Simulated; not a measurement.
**Antifluorite Na₂Se**

Calculation: r²SCAN (plane waves, PAW).

Run with plane-wave cutoff 500 eV, 10×10×10 k mesh, Fermi–Dirac smearing 0.05 eV, scalar-relativistic PAW data made under PBE.

Cell (relaxed at this level):

```xyz
3
Lattice="0.0000 3.3913 3.3913 3.3913 0.0000 3.3913 3.3913 3.3913 0.0000" Properties=species:S:1:pos:R:3 pbc="T T T"
Na     1.6956     1.6956     1.6956
Na     5.0869     5.0869     5.0869
Se     0.0000     0.0000     0.0000
```

```
Item                           Result
--------  ---------------------------
band gap  2.67 eV (on the SCF k mesh)
```

Spin–orbit coupling is not included.

Computed values are for the static lattice.

The result took around 22 core-seconds (rough).
